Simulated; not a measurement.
# BFH2O: reaction (reductive elimination), part 2 of 3

How high is the barrier for the reaction (reductive elimination)? Relax the two ends, then run a nudged elastic band between them. Meant to form: H2–F3; to break: B1–H2, B1–F3. The start is a guess near the saddle point, from which both ends are pulled out.

RKS PBE0-D4/def2-SVPD. The steps go on from the part before.

### Step 4. Pulling towards end B

Springs on the bonds that form and break draw the guess towards this end; the thresholds are loose.

input.yaml

```yaml
crystal:
  periodic: [false, false, false]
  atoms:
    - { symbol: B, position_ang: [0.0, 0.0, 0.0] }
    - { symbol: H, position_ang: [0.7533, 0.0, 1.1682] }
    - { symbol: F, position_ang: [1.5135, 0.0, 0.1406] }
    - { symbol: O, position_ang: [-1.2211, 0.0, -0.705] }
    - { symbol: H, position_ang: [-1.7308, -0.8467, -0.4965] }
basis:
  gaussian: { orbitals: def2-SVPD }
hamiltonian:
  xc: pbe0
  dispersion: d4
relax:
  f_tol: 0.15
  max_steps: 25
  restrain:
    - { distance: [1, 2], at: 0.92, k: 30.0 }
    - { distance: [0, 1], at: 2.39, k: 30.0 }
    - { distance: [0, 2], at: 2.52, k: 30.0 }
output:
  orbitals: {}
```

Started as:

```sh
dft run input.yaml --threads 1 --pin off --max-ram 2048MiB --backend cpu --events-out ev --progress --plain --runs-dir out
```

Log:

```text
Warning: RAYON_NUM_THREADS=1 ignored (pool sized by the plan → 1); use --threads N
[... 8 set-up lines as earlier in the session ...]
657 factors; their error is unknown
mean field evaluation 1: about -5456.3345 eV, gradient 5.0e1 eV
mean field evaluation 2: about -5447.7163 eV, gradient 8.6e1 eV
mean field evaluation 4: about -5460.5796 eV, gradient 1.6e0 eV
mean field evaluation 8: about -5460.5844 eV, gradient 3.4e-2 eV
mean field evaluation 16: about -5460.6062 eV, gradient 3.6e-5 eV
mean field -5460.60622260 eV, -200.6735773488 hartree, gradient 3.6e-5 eV, S^2 0.000000; 0 other end points of the search recorded, 0 dependent functions left out
the calculation of the forces begins
reference -5460.60625674 eV, -200.6735786033 hartree; 12, 12 occupied and 70, 70 virtual orbitals, 657 factors
relax step   1: F+E_penalty+E_count = -5460.64072878 eV  Δ(F+E_penalty+E_count) = +0.000e0 eV  max|allowed force component| = 6.385e0 eV/Å  E_restraint = 31.92384323 eV  max|allowed force component, restraints' pulls added| = 4.729e1 eV/Å  Δτ_max = 0.0000 Å  (26 SCF iters, accepted)
  distance H 1 - F 2 = 1.2782 Å
  distance B 0 - H 1 = 1.3900 Å
  distance B 0 - F 2 = 1.5200 Å
these checks for a lower state are left out or cut short: starts, cluster_reference, orbital_swaps, neighbouring_geometries, increment
657 factors; their error is unknown
mean field -5459.72368506 eV, -200.6411446922 hartree, gradient 2.6e-5 eV, S^2 0.000000; 0 other end points of the search recorded, 0 dependent functions left out
the calculation of the forces begins
reference -5459.72371912 eV, -200.6411459439 hartree; 12, 12 occupied and 70, 70 virtual orbitals, 657 factors
relax step   2: F+E_penalty+E_count = -5459.76333508 eV  Δ(F+E_penalty+E_count) = +8.774e-1 eV  max|allowed force component| = 5.229e0 eV/Å  E_restraint = 17.04146497 eV  max|allowed force component, restraints' pulls added| = 3.350e1 eV/Å  Δτ_max = 0.1904 Å  (35 SCF iters, accepted)
  distance H 1 - F 2 = 1.2882 Å
  distance B 0 - H 1 = 1.7041 Å
  distance B 0 - F 2 = 1.7919 Å
these checks for a lower state are left out or cut short: starts, cluster_reference, orbital_swaps, neighbouring_geometries, increment
657 factors; their error is unknown
mean field evaluation 32: about -5459.2482 eV, gradient 2.2e-5 eV
mean field -5459.24822898 eV, -200.6236720035 hartree, gradient 2.2e-5 eV, S^2 0.000000; 0 other end points of the search recorded, 0 dependent functions left out
the calculation of the forces begins
reference -5459.24826413 eV, -200.6236732954 hartree; 12, 12 occupied and 70, 70 virtual orbitals, 657 factors
relax step   3: F+E_penalty+E_count = -5459.28547061 eV  Δ(F+E_penalty+E_count) = +4.779e-1 eV  max|allowed force component| = 9.636e0 eV/Å  E_restraint = 6.43759072 eV  max|allowed force component, restraints' pulls added| = 1.522e1 eV/Å  Δτ_max = 0.1948 Å  (35 SCF iters, accepted)
  distance H 1 - F 2 = 1.1889 Å
  distance B 0 - H 1 = 1.9689 Å
  distance B 0 - F 2 = 2.0963 Å
these checks for a lower state are left out or cut short: starts, cluster_reference, orbital_swaps, neighbouring_geometries, increment
657 factors; their error is unknown
mean field -5460.68669630 eV, -200.6765347025 hartree, gradient 7.0e-6 eV, S^2 0.000000; 0 other end points of the search recorded, 0 dependent functions left out
the calculation of the forces begins
reference -5460.68673251 eV, -200.6765360333 hartree; 12, 12 occupied and 70, 70 virtual orbitals, 657 factors
relax step   4: F+E_penalty+E_count = -5460.72151089 eV  Δ(F+E_penalty+E_count) = -1.436e0 eV  max|allowed force component| = 7.324e0 eV/Å  E_restraint = 0.89439490 eV  max|allowed force component, restraints' pulls added| = 7.324e0 eV/Å  Δτ_max = 0.1935 Å  (34 SCF iters, accepted)
  distance H 1 - F 2 = 0.9812 Å
  distance B 0 - H 1 = 2.2151 Å
  distance B 0 - F 2 = 2.3610 Å
these checks for a lower state are left out or cut short: starts, cluster_reference, orbital_swaps, neighbouring_geometries, increment
657 factors; their error is unknown
mean field -5461.54161840 eV, -200.7079525102 hartree, gradient 9.9e-6 eV, S^2 0.000000; 0 other end points of the search recorded, 0 dependent functions left out
the calculation of the forces begins
reference -5461.54165344 eV, -200.7079537981 hartree; 12, 12 occupied and 70, 70 virtual orbitals, 657 factors
relax step   5: F+E_penalty+E_count = -5461.57507107 eV  Δ(F+E_penalty+E_count) = -8.536e-1 eV  max|allowed force component| = 2.675e0 eV/Å  E_restraint = 0.05025724 eV  max|allowed force component, restraints' pulls added| = 3.778e0 eV/Å  Δτ_max = 0.1945 Å  (34 SCF iters, accepted)
  distance H 1 - F 2 = 0.8786 Å
  distance B 0 - H 1 = 2.4009 Å
  distance B 0 - F 2 = 2.5590 Å
these checks for a lower state are left out or cut short: starts, cluster_reference, orbital_swaps, neighbouring_geometries, increment
657 factors; their error is unknown
mean field -5461.72073715 eV, -200.7145350030 hartree, gradient 8.4e-6 eV, S^2 0.000000; 0 other end points of the search recorded, 0 dependent functions left out
the calculation of the forces begins
reference -5461.72077189 eV, -200.7145362797 hartree; 12, 12 occupied and 70, 70 virtual orbitals, 657 factors
relax step   6: F+E_penalty+E_count = -5461.75442933 eV  Δ(F+E_penalty+E_count) = -1.794e-1 eV  max|allowed force component| = 1.228e0 eV/Å  E_restraint = 0.01390665 eV  max|allowed force component, restraints' pulls added| = 1.228e0 eV/Å  Δτ_max = 0.1716 Å  (35 SCF iters, accepted)
  distance H 1 - F 2 = 0.9125 Å
  distance B 0 - H 1 = 2.3860 Å
  distance B 0 - F 2 = 2.5492 Å
these checks for a lower state are left out or cut short: starts, cluster_reference, orbital_swaps, neighbouring_geometries, increment
657 factors; their error is unknown
mean field evaluation 64: about -5461.8168 eV, gradient 7.8e-6 eV
mean field -5461.81681924 eV, -200.7180659545 hartree, gradient 7.8e-6 eV, S^2 0.000000; 0 other end points of the search recorded, 0 dependent functions left out
the calculation of the forces begins
reference -5461.81685348 eV, -200.7180672131 hartree; 12, 12 occupied and 70, 70 virtual orbitals, 657 factors
relax step   7: F+E_penalty+E_count = -5461.85116688 eV  Δ(F+E_penalty+E_count) = -9.674e-2 eV  max|allowed force component| = 9.601e-1 eV/Å  E_restraint = 0.01902366 eV  max|allowed force component, restraints' pulls added| = 9.601e-1 eV/Å  Δτ_max = 0.1347 Å  (35 SCF iters, accepted)
  distance H 1 - F 2 = 0.9237 Å
  distance B 0 - H 1 = 2.3749 Å
  distance B 0 - F 2 = 2.5521 Å
these checks for a lower state are left out or cut short: starts, cluster_reference, orbital_swaps, neighbouring_geometries, increment
657 factors; their error is unknown
mean field -5461.88594049 eV, -200.7206061136 hartree, gradient 7.5e-6 eV, S^2 0.000000; 0 other end points of the search recorded, 0 dependent functions left out
the calculation of the forces begins
reference -5461.88597437 eV, -200.7206073587 hartree; 12, 12 occupied and 70, 70 virtual orbitals, 657 factors
relax step   8: F+E_penalty+E_count = -5461.92080993 eV  Δ(F+E_penalty+E_count) = -6.964e-2 eV  max|allowed force component| = 6.439e-1 eV/Å  E_restraint = 0.01014090 eV  max|allowed force component, restraints' pulls added| = 5.072e-1 eV/Å  Δτ_max = 0.0868 Å  (34 SCF iters, accepted)
  distance H 1 - F 2 = 0.9231 Å
  distance B 0 - H 1 = 2.3719 Å
  distance B 0 - F 2 = 2.5385 Å
these checks for a lower state are left out or cut short: starts, cluster_reference, orbital_swaps, neighbouring_geometries, increment
657 factors; their error is unknown
mean field -5461.95403523 eV, -200.7231085493 hartree, gradient 6.8e-6 eV, S^2 0.000000; 0 other end points of the search recorded, 0 dependent functions left out
the calculation of the forces begins
reference -5461.95406874 eV, -200.7231097808 hartree; 12, 12 occupied and 70, 70 virtual orbitals, 657 factors
relax step   9: F+E_penalty+E_count = -5461.98928214 eV  Δ(F+E_penalty+E_count) = -6.847e-2 eV  max|allowed force component| = 6.362e-1 eV/Å  E_restraint = 0.00629909 eV  max|allowed force component, restraints' pulls added| = 4.029e-1 eV/Å  Δτ_max = 0.1107 Å  (34 SCF iters, accepted)
  distance H 1 - F 2 = 0.9197 Å
  distance B 0 - H 1 = 2.3758 Å
  distance B 0 - F 2 = 2.5347 Å
these checks for a lower state are left out or cut short: starts, cluster_reference, orbital_swaps, neighbouring_geometries, increment
657 factors; their error is unknown
mean field -5461.96277030 eV, -200.7234295570 hartree, gradient 9.3e-6 eV, S^2 0.000000; 0 other end points of the search recorded, 0 dependent functions left out
the calculation of the forces begins
reference -5461.96280369 eV, -200.7234307844 hartree; 12, 12 occupied and 70, 70 virtual orbitals, 657 factors
relax step  10: F+E_penalty+E_count = -5461.99814737 eV  Δ(F+E_penalty+E_count) = -8.865e-3 eV  max|allowed force component| = 8.849e-1 eV/Å  E_restraint = 0.00624356 eV  max|allowed force component, restraints' pulls added| = 8.849e-1 eV/Å  Δτ_max = 0.0618 Å  (29 SCF iters, accepted)
  distance H 1 - F 2 = 0.9192 Å
  distance B 0 - H 1 = 2.3760 Å
  distance B 0 - F 2 = 2.5348 Å
these checks for a lower state are left out or cut short: starts, cluster_reference, orbital_swaps, neighbouring_geometries, increment
657 factors; their error is unknown
mean field -5461.82857637 eV, -200.7184980213 hartree, gradient 6.7e-6 eV, S^2 0.000000; 0 other end points of the search recorded, 0 dependent functions left out
the calculation of the forces begins
reference -5461.82860925 eV, -200.7184992297 hartree; 12, 12 occupied and 70, 70 virtual orbitals, 657 factors
relax step  11: F+E_penalty+E_count = -5461.86475465 eV  Δ(F+E_penalty+E_count) = +1.334e-1 eV  max|allowed force component| = 2.867e0 eV/Å  E_restraint = 0.01135741 eV  max|allowed force component, restraints' pulls added| = 2.867e0 eV/Å  Δτ_max = 0.1955 Å  (33 SCF iters, rejected (line search))
  distance H 1 - F 2 = 0.9363 Å
  distance B 0 - H 1 = 2.3964 Å
  distance B 0 - F 2 = 2.5412 Å
these checks for a lower state are left out or cut short: starts, cluster_reference, orbital_swaps, neighbouring_geometries, increment
657 factors; their error is unknown
mean field evaluation 96: about -5461.6969 eV, gradient 1.0e1 eV
mean field -5461.98291610 eV, -200.7241699016 hartree, gradient 6.5e-6 eV, S^2 0.000000; 0 other end points of the search recorded, 0 dependent functions left out
the calculation of the forces begins
reference -5461.98294917 eV, -200.7241711168 hartree; 12, 12 occupied and 70, 70 virtual orbitals, 657 factors
relax step  12: F+E_penalty+E_count = -5462.01878568 eV  Δ(F+E_penalty+E_count) = -2.064e-2 eV  max|allowed force component| = 4.158e-1 eV/Å  E_restraint = 0.00479443 eV  max|allowed force component, restraints' pulls added| = 3.735e-1 eV/Å  Δτ_max = 0.0978 Å  (35 SCF iters, accepted)
  distance H 1 - F 2 = 0.9242 Å
  distance B 0 - H 1 = 2.3797 Å
  distance B 0 - F 2 = 2.5340 Å
these checks for a lower state are left out or cut short: starts, cluster_reference, orbital_swaps, neighbouring_geometries, increment
657 factors; their error is unknown
mean field -5461.98831039 eV, -200.7243681380 hartree, gradient 6.3e-6 eV, S^2 0.000000; 0 other end points of the search recorded, 0 dependent functions left out
the calculation of the forces begins
reference -5461.98834360 eV, -200.7243693585 hartree; 12, 12 occupied and 70, 70 virtual orbitals, 657 factors
relax step  13: F+E_penalty+E_count = -5462.02434158 eV  Δ(F+E_penalty+E_count) = -5.556e-3 eV  max|allowed force component| = 4.018e-1 eV/Å  E_restraint = 0.00313414 eV  max|allowed force component, restraints' pulls added| = 3.755e-1 eV/Å  Δτ_max = 0.1000 Å  (35 SCF iters, accepted)
  distance H 1 - F 2 = 0.9249 Å
  distance B 0 - H 1 = 2.3840 Å
  distance B 0 - F 2 = 2.5322 Å
these checks for a lower state are left out or cut short: starts, cluster_reference, orbital_swaps, neighbouring_geometries, increment
657 factors; their error is unknown
mean field -5461.99512236 eV, -200.7246184733 hartree, gradient 1.5e-5 eV, S^2 0.000000; 0 other end points of the search recorded, 0 dependent functions left out
the calculation of the forces begins
reference -5461.99515551 eV, -200.7246196917 hartree; 12, 12 occupied and 70, 70 virtual orbitals, 657 factors
relax step  14: F+E_penalty+E_count = -5462.03109854 eV  Δ(F+E_penalty+E_count) = -6.757e-3 eV  max|allowed force component| = 3.753e-1 eV/Å  E_restraint = 0.00305586 eV  max|allowed force component, restraints' pulls added| = 1.845e-2 eV/Å  Δτ_max = 0.0961 Å  (27 SCF iters, accepted)
  distance H 1 - F 2 = 0.9245 Å
  distance B 0 - H 1 = 2.3830 Å
  distance B 0 - F 2 = 2.5316 Å
657 factors; their error is unknown
mean field evaluation 128: about -5461.9951 eV, gradient 2.8e-2 eV
mean field -5461.99512236 eV, -200.7246184733 hartree, gradient 1.8e-5 eV, S^2 0.000000; 1 other end points of the search recorded, 0 dependent functions left out
the calculation of the forces begins
reference -5461.99515551 eV, -200.7246196917 hartree; 12, 12 occupied and 70, 70 virtual orbitals, 657 factors
Total energy: -5462.03113169 eV, -200.7259417920 hartree
Atom 0 at    -0.802789     0.159710     0.367928 Å, force    -0.140240     0.060654     0.074434 eV/Å
Atom 1 at     1.452408     0.288966     1.126799 Å, force    -0.228605     0.059704     0.038212 eV/Å
Atom 2 at     1.704211    -0.191924     0.378407 Å, force     0.375349    -0.114348    -0.102245 eV/Å
Atom 3 at    -1.068706    -0.475790    -0.729878 Å, force    -0.018454    -0.015758    -0.008937 eV/Å
Atom 4 at    -1.970224    -0.627662    -1.035956 Å, force     0.011950     0.009748    -0.001464 eV/Å
Dipole moment:    -0.477377    -0.074469    -0.168729 e Å
```

Wall time 27 s (1 thread of Arm Neoverse V1, shared host); peak memory 0.12 GiB.

The steps of the relaxation:

```
step  energy from step 1 (eV)  largest force component (eV/Å)
   1                   0.0000                          6.3848
   2                   0.8774                          5.2288
   3                   1.3553                          9.6362
   4                  -0.0808                          7.3239
   5                  -0.9343                          2.6749
   6                  -1.1137                          1.2280
   7                  -1.2104                          0.9601
   8                  -1.2801                          0.6439
   9                  -1.3486                          0.6362
  10                  -1.3574                          0.8849
 11x                  -1.2240                          2.8673
  12                  -1.3781                          0.4158
  13                  -1.3836                          0.4018
  14                  -1.3904                          0.3753
```

Step 1 is the start. 1 step was tried and not accepted (11; marked x where the table lists them). Energies and forces in the table leave out the springs, which the log lists apart; the run stops on the force with the springs' pull added.

After: Bond lengths: H2–F3 0.925 Å, B1–O4 1.296 Å, O4–H5 0.964 Å. Angles: B1–O4–H5 122.5°.

Pairs that crossed the distance rule for bonds on the way: came closer H2–F3; moved apart B1–F3.

### Step 5. End point B

It starts where the restrained run ended.

input.yaml

```yaml
crystal:
  periodic: [false, false, false]
  atoms:
    - { symbol: B, position_ang: [-0.802789, 0.15971, 0.367928] }
    - { symbol: H, position_ang: [1.452408, 0.288966, 1.126799] }
    - { symbol: F, position_ang: [1.704211, -0.191924, 0.378407] }
    - { symbol: O, position_ang: [-1.068706, -0.47579, -0.729878] }
    - { symbol: H, position_ang: [-1.970224, -0.627662, -1.035956] }
basis:
  gaussian: { orbitals: def2-SVPD }
hamiltonian:
  xc: pbe0
  dispersion: d4
relax:
  f_tol: 0.03
  max_steps: 50
```

Started as:

```sh
dft run input.yaml --threads 1 --pin off --max-ram 2048MiB --backend cpu --events-out ev --progress --plain --runs-dir out
```

Log, shortened:

```text
Warning: RAYON_NUM_THREADS=1 ignored (pool sized by the plan → 1); use --threads N
[...]
[... 1 set-up line as earlier in the session ...]
[...]
657 factors; their error is unknown
[...]
mean field -5461.99512169 eV, -200.7246184487 hartree, gradient 1.6e-5 eV, S^2 0.000000; 0 other end points of the search recorded, 0 dependent functions left out
[...]
reference -5461.99515480 eV, -200.7246196657 hartree; 12, 12 occupied and 70, 70 virtual orbitals, 657 factors
[...]
Atom 0 at    -0.356618    -0.220643    -0.253657 Å, force    -0.002348    -0.000935    -0.004494 eV/Å
Atom 1 at     1.326860     0.052859     0.704765 Å, force    -0.002302    -0.000375    -0.000862 eV/Å
Atom 2 at     2.135048     0.186089     1.184344 Å, force     0.001659     0.000563     0.002735 eV/Å
Atom 3 at    -1.440324    -0.402073    -0.919490 Å, force    -0.002468    -0.000125    -0.000284 eV/Å
Atom 4 at    -2.350067    -0.462932    -0.608661 Å, force     0.005460     0.000872     0.002903 eV/Å
Dipole moment:    -1.230891    -0.166982    -0.386112 e Å
```

It took 26 s on 1 thread of Arm Neoverse V1, shared host; peak memory 0.12 GiB.

The steps of the relaxation:

```
step  energy from step 1 (eV)  largest force component (eV/Å)
   1                   0.0000                          0.3753
  2x                   0.0181                          1.9151
   3                  -0.0444                          0.6182
   4                  -0.0788                          0.8483
   5                  -0.1556                          0.3137
   6                  -0.1626                          1.6761
   7                  -0.2454                          1.2612
   8                  -0.3193                          0.7777
   9                  -0.3559                          0.1081
  10                  -0.3562                          0.1655
  11                  -0.3643                          0.0703
 12x                  -0.3626                          0.4355
  13                  -0.3653                          0.0521
  14                  -0.3663                          0.0055
```

Step 1 is the start. 2 steps were tried and not accepted (2, 12; marked x where the table lists them).

After: Bond lengths: H2–F3 0.949 Å, B1–O4 1.285 Å, O4–H5 0.963 Å. Angles: B1–O4–H5 129.7°.

### Step 6. The band

crystal.atoms is end A as relaxed above, and neb.final_atoms is end B, turned to lie on A. With 5 inner images the band has 7 in all. The start path is listed, through a guess of the saddle.

input.yaml

```yaml
crystal:
  periodic: [false, false, false]
  atoms:
    - { symbol: B, position_ang: [0.138434, -0.056105, 0.307035] }
    - { symbol: H, position_ang: [0.391845, 0.325615, 1.414982] }
    - { symbol: F, position_ang: [1.135718, -0.27069, -0.560053] }
    - { symbol: O, position_ang: [-1.132059, -0.270209, -0.072324] }
    - { symbol: H, position_ang: [-1.219037, -0.575311, -0.982339] }
basis:
  gaussian: { orbitals: def2-SVPD }
hamiltonian:
  xc: pbe0
  dispersion: d4
neb:
  order_check: false
  images: 5
  f_tol: 0.05
  max_iterations: 60
  final_atoms:
    - { symbol: B, position_ang: [-0.49098948, -0.18371978, 0.05376113] }
    - { symbol: H, position_ang: [1.37268295, 0.11637697, 0.56770785] }
    - { symbol: F, position_ang: [2.28173685, 0.25732229, 0.801523] }
    - { symbol: O, position_ang: [-1.72684643, -0.36857771, -0.24482602] }
    - { symbol: H, position_ang: [-2.12168289, -0.66810177, -1.07086495] }
  initial_path:
    images:
      - { positions_ang: [[0.138434, -0.056105, 0.307035], [0.391845, 0.325615, 1.414982], [1.135718, -0.27069, -0.560053], [-1.132059, -0.270209, -0.072324], [-1.219037, -0.575311, -0.982339]] }
      - { positions_ang: [[0.08997104, -0.03540069, 0.20660176], [0.51470153, 0.21254451, 1.33151335], [1.25949672, -0.16060368, -0.33014718], [-1.16667524, -0.18423456, -0.27663021], [-1.38259304, -0.67900559, -0.82403672]] }
      - { positions_ang: [[0.04150807, -0.01469638, 0.10616853], [0.63755806, 0.09947403, 1.24804469], [1.38327544, -0.05051735, -0.10024136], [-1.20129149, -0.09826012, -0.48093641], [-1.54614909, -0.78270018, -0.66573445]] }
      - { positions_ang: [[-0.00695489, 0.00600792, 0.00573529], [0.76041459, -0.01359646, 1.16457604], [1.50705415, 0.05956897, 0.12966446], [-1.23590773, -0.01228567, -0.68524262], [-1.70970513, -0.88639476, -0.50743217]] }
      - { positions_ang: [[-0.16829976, -0.05723464, 0.02174391], [0.96450405, 0.02972802, 0.96561998], [1.76528172, 0.12548675, 0.3536173], [-1.39955396, -0.13104969, -0.53843709], [-1.84703105, -0.81363043, -0.6952431]] }
      - { positions_ang: [[-0.32964462, -0.12047721, 0.03775252], [1.1685935, 0.0730525, 0.76666391], [2.02350928, 0.19140452, 0.57757015], [-1.56320019, -0.2498137, -0.39163155], [-1.98435697, -0.7408661, -0.88305402]] }
      - { positions_ang: [[-0.49098948, -0.18371978, 0.05376113], [1.37268295, 0.11637697, 0.56770785], [2.28173685, 0.25732229, 0.801523], [-1.72684643, -0.36857771, -0.24482602], [-2.12168289, -0.66810177, -1.07086495]] }
```

Started as:

```sh
dft run input.yaml --threads 1 --pin off --max-ram 2048MiB --backend cpu --events-out ev --progress --plain --runs-dir out
```

Log, shortened:

```text
Warning: RAYON_NUM_THREADS=1 ignored (pool sized by the plan → 1); use --threads N
[...]
[... 1 set-up line as earlier in the session ...]
[...]
657 factors; their error is unknown
[...]
mean field -5466.11052664 eV, -200.8758567913 hartree, gradient 1.2e-5 eV, S^2 0.000000; 0 other end points of the search recorded, 0 dependent functions left out
[...]
reference -5466.11055671 eV, -200.8758578961 hartree; 12, 12 occupied and 70, 70 virtual orbitals, 657 factors
657 factors; their error is unknown
[...]
Atom 1 at     0.908554     0.045336     0.989642 Å, force     0.000213    -0.000247    -0.000039 eV/Å
Atom 2 at     1.546841     0.248395     0.039774 Å, force    -0.000161    -0.000009     0.000049 eV/Å
Atom 3 at    -0.952847    -0.339093    -0.687310 Å, force    -0.000184     0.000011    -0.000386 eV/Å
Atom 4 at    -1.886798    -0.572145    -0.661457 Å, force     0.000023    -0.000200    -0.000042 eV/Å
Dipole moment:    -0.838536    -0.206260    -0.044970 e Å
this run last wrote the band of iteration 18 to <dir>
```

It took 2.3 min on 1 thread of Arm Neoverse V1, shared host; peak memory 0.13 GiB.

(Part 2 of 3 ends here.)
